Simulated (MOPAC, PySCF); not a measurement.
C4H8, SMILES `CCC=C` (C–C–C–C torsion 120°), neutral singlet in the gas phase. 

Cartesian coordinates (Å):
SMILES: C=CCC
```xyz
12

C      1.9568    -0.3291     0.1044
C      0.8685     0.4170     0.1732
C     -0.3836     0.0518     0.9032
C     -1.5983    -0.0135    -0.0180
H      2.0145    -1.2899     0.6029
H      2.8306    -0.0108    -0.4484
H      0.8516     1.3727    -0.3452
H     -0.5705     0.7947     1.6848
H     -0.2439    -0.9062     1.4084
H     -2.5033    -0.2526     0.5411
H     -1.4624    -0.7751    -0.7866
H     -1.7600     0.9410    -0.5220
```
Charge 0, spin multiplicity 1.

All levels are single points at this geometry (CAM-B3LYP-D3(BJ)/def2-TZVP); Pople sets use spherical d functions. Orbital energies aren't observables, and empty levels follow the basis.

PM3 in MOPAC gives dipole (D) = 0.20.

Problem. Estimate the dipole (D) from each of these levels: CAM-B3LYP-D3(BJ)/def2-TZVP in PySCF; TPSSh-D3(BJ)/def2-TZVP in PySCF; B3LYP/3-21G in PySCF; B3LYP/6-311+G** in PySCF; B3LYP/6-31G* in PySCF; M06-2X/6-31G* in PySCF; SVWN5/6-31G* in PySCF; HF/3-21G in PySCF; HF/6-31G* in PySCF; HF/STO-3G in PySCF; AM1 in MOPAC; PM7 in MOPAC.

Solution. 
| level | dipole (D) |
|---|---|
| CAM-B3LYP-D3(BJ)/def2-TZVP in PySCF | 0.40 |
| TPSSh-D3(BJ)/def2-TZVP in PySCF | 0.40 |
| B3LYP/3-21G in PySCF | 0.33 |
| B3LYP/6-311+G** in PySCF | 0.42 |
| B3LYP/6-31G* in PySCF | 0.34 |
| M06-2X/6-31G* in PySCF | 0.31 |
| SVWN5/6-31G* in PySCF | 0.39 |
| HF/3-21G in PySCF | 0.31 |
| HF/6-31G* in PySCF | 0.30 |
| HF/STO-3G in PySCF | 0.27 |
| AM1 in MOPAC | 0.22 |
| PM7 in MOPAC | 0.51 |
